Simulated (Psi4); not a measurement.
# PBE/cc-pVDZ (sweep point 1) run of H3NO (hydroxylamine)

What is the vertical ionisation energy of H3NO (hydroxylamine) at PBE/cc-pVDZ (sweep point 1)? Input form: a Python script.

The calculation is run with Psi4 1.11.

## Step 1: The structure to begin with

H3NO: 5 atoms, total charge 0, spin state singlet. As SMILES, `NO`. The shape is that of a PBE0-D4/def2-TZVP optimisation. This is one conformer, not always the lowest.

Bond lengths: N1–O2 1.422 Å, N1–H3 1.016 Å, N1–H4 1.016 Å, O2–H5 0.960 Å. Angles: N1–O2–H5 102.8°, O2–N1–H3 104.5°, O2–N1–H4 104.5°, H3–N1–H4 106.0°.

## Step 2: The energy at PBE/cc-pVDZ (sweep point 1)

h3no.py

```python
import psi4

psi4.set_memory('1600 MB')
psi4.set_num_threads(1)
psi4.set_output_file('psi4.out', False)

mol = psi4.geometry("""
N     -0.165120    -0.361290    -0.321170
O      0.364460     0.666040     0.508060
H     -0.162690    -1.190020     0.266770
H     -1.141650    -0.109840    -0.446210
H      1.105010     0.995100    -0.007440
symmetry c1
""")

psi4.set_options({
    'reference': 'rks',
    'puream': True,
    'scf_type': 'pk',
    'dft_radial_points': 99,
    'dft_spherical_points': 590,
})

e_tot, wfn = psi4.energy("pbe/cc-pVDZ", return_wfn=True)
print('E =', round(e_tot, 9))
```

Run with:

```console
python h3no.py
```

psi4.out:

```text
[...]
  Running in c1 symmetry.
[...]
  Nuclear repulsion =   39.593666393662183
[...]
  Multiplicity = 1
[...]
  Nalpha       = 9
  Nbeta        = 9
[...]
    Number of basis functions: 43
[...]
   @RKS iter   1:  -131.39298216050790   -1.52330e-01   1.50180e-02 ADIIS/DIIS
[...]
   @RKS iter   8:  -131.57032361092899   -3.25534e-09   4.79106e-07 DIIS
[...]
    Orbital Energies [Eh]
    ---------------------
    Doubly Occupied:
       1A    -18.766175     2A    -14.013517     3A     -0.957544
       4A     -0.716379     5A     -0.438127     6A     -0.435992
       7A     -0.364756     8A     -0.216956     9A     -0.191401
[...]
  @RKS Final Energy:  -131.57032361092899
   => Energetics <=
    Nuclear Repulsion Energy =             39.5936663936621827
    One-Electron Energy =                -258.3613412080891294
    Two-Electron Energy =                 103.6760077355579881
    DFT Exchange-Correlation Energy =     -16.4786565320600253
    Empirical Dispersion Energy =           0.0000000000000000
    VV10 Nonlocal Energy =                  0.0000000000000000
    Total Energy =                       -131.5703236109289946
[...]
 Multipole Moments:
 ------------------------------------------------------------------------------------
     Multipole            Electronic (a.u.)      Nuclear  (a.u.)        Total (a.u.)
 ------------------------------------------------------------------------------------
 L = 1.  Multiply by 2.5417464519 to convert [e a0] to [Debye]
 Dipole X            :          0.3760084           -0.4672831           -0.0912747
 Dipole Y            :          0.5863706           -0.7320415           -0.1456709
 Dipole Z            :          0.3713647           -0.4650567           -0.0936920
 Magnitude           :                                                    0.1957787
[...]
```

The script printed:

```text
E = -131.570323611
```

Wall time 11 s (1 thread of AMD EPYC 7R43 (Zen 3), shared host); peak memory 0.59 GiB.

## Step 3: The doublet cation

run.py

```python
import psi4

psi4.set_memory(1600000000)
psi4.set_num_threads(1)
psi4.set_output_file('output.dat', False)

molecule = psi4.geometry("""
1 2
N     -0.165120    -0.361290    -0.321170
O      0.364460     0.666040     0.508060
H     -0.162690    -1.190020     0.266770
H     -1.141650    -0.109840    -0.446210
H      1.105010     0.995100    -0.007440
symmetry c1
""")

psi4.set_options({
    'basis': 'cc-pVDZ',
    'reference': 'uks',
    'puream': True,
    'scf_type': 'pk',
    'dft_radial_points': 99,
    'dft_spherical_points': 590,
    'maxiter': 100,
})

e = psi4.energy('PBE', molecule=molecule)
print(f'PBE energy: {e:.10f} Eh')
for k, v in sorted(psi4.core.scalar_variables().items()):
    print(f'{k:45s} {v:18.10f}')
```

Run with:

```console
python run.py
```

output.dat:

```text
[...]
  Running in c1 symmetry.
[...]
  Nuclear repulsion =   39.593666393662183
[...]
  Multiplicity = 2
[...]
  Nalpha       = 9
  Nbeta        = 8
[...]
    Number of basis functions: 43
[...]
   @UKS iter   1:  -131.15975930310904    8.08928e-02   7.64173e-03 ADIIS/DIIS
[...]
   @UKS iter   9:  -131.20107989750770   -8.74493e-08   8.51928e-07 DIIS
[...]
   @S^2 Observed:                7.520024481E-01
[...]
    Orbital Energies [Eh]
    ---------------------
    Alpha Occupied:
       1A    -19.143392     2A    -14.455990     3A     -1.331962
       4A     -1.098798     5A     -0.808611     6A     -0.805530
       7A     -0.756988     8A     -0.620868     9A     -0.565402
    Alpha Virtual:
      10A     -0.289614    11A     -0.225021    12A     -0.175560
      13A     -0.167548    14A      0.187629    15A      0.224808
      16A      0.261117    17A      0.322446    18A      0.342990
      19A      0.458139    20A      0.553332    21A      0.595842
      22A      0.636071    23A      0.693291    24A      0.788924
      25A      0.885900    26A      1.022184    27A      1.098952
[...]
  @UKS Final Energy:  -131.20107989750770
   => Energetics <=
    Nuclear Repulsion Energy =             39.5936663936621827
    One-Electron Energy =                -251.6795161365672584
    Two-Electron Energy =                  96.9729416897474863
    DFT Exchange-Correlation Energy =     -16.0881718443501072
    Empirical Dispersion Energy =           0.0000000000000000
    VV10 Nonlocal Energy =                  0.0000000000000000
    Total Energy =                       -131.2010798975076966
[...]
 Multipole Moments:
 ------------------------------------------------------------------------------------
     Multipole            Electronic (a.u.)      Nuclear  (a.u.)        Total (a.u.)
 ------------------------------------------------------------------------------------
 L = 1.  Multiply by 2.5417464519 to convert [e a0] to [Debye]
 Dipole X            :          0.2140556           -0.4672831           -0.2532275
 Dipole Y            :          0.1594724           -0.7320415           -0.5725691
 Dipole Z            :         -0.0505850           -0.4650567           -0.5156418
 Magnitude           :                                                    0.8110771
[...]
```

On the terminal:

```text
PBE energy: -131.2010798975 Eh
CURRENT ENERGY                                   -131.2010798975
CURRENT REFERENCE ENERGY                         -131.2010798975
DD SOLVATION ENERGY                                 0.0000000000
DFT FUNCTIONAL TOTAL ENERGY                      -131.2010798975
DFT TOTAL ENERGY                                 -131.2010798975
DFT VV10 ENERGY                                     0.0000000000
DFT XC ENERGY                                     -16.0881718444
GRID ELECTRONS ALPHA                                9.0000000153
GRID ELECTRONS BETA                                 8.0000000129
GRID ELECTRONS TOTAL                               17.0000000282
NUCLEAR REPULSION ENERGY                           39.5936663937
ONE-ELECTRON ENERGY                              -251.6795161366
PCM POLARIZATION ENERGY                             0.0000000000
PE ENERGY                                           0.0000000000
SCF ITERATION ENERGY                             -131.2010798975
SCF ITERATIONS                                      9.0000000000
SCF TOTAL ENERGY                                 -131.2010798975
TWO-ELECTRON ENERGY                                96.9729416897
XC GRID RADIAL POINTS                              99.0000000000
XC GRID SPHERICAL POINTS                          590.0000000000
XC GRID TOTAL POINTS                           280335.0000000000
```

It took 14 s on 1 thread of AMD EPYC 7R43 (Zen 3), shared host; peak memory 0.59 GiB.

## Step 4: Outcome

At PBE/cc-pVDZ (sweep point 1):

| quantity | value |
| --- | --- |
| singlet H3NO: total energy | -131.57032 Eh |
| singlet H3NO: dipole moment | 0.50 D |
| singlet H3NO: HOMO energy | -5.21 eV |
| singlet H3NO: LUMO energy | 1.26 eV |
| singlet H3NO: HOMO–LUMO gap | 6.47 eV |
| doublet cation: total energy | -131.20108 Eh |
| doublet cation: HOMO energy (highest over α and β) | -15.20 eV |
| doublet cation: LUMO energy (lowest over α and β) | -14.78 eV |
| doublet cation: ⟨S²⟩ | 0.752 |
| vertical ionisation energy (to the doublet cation) | 10.048 eV |

What this shows: The vertical ionisation energy comes to 10.05 eV (969 kJ/mol). The negative HOMO energy of the first species, 5.21 eV, lies 4.84 eV below that difference.
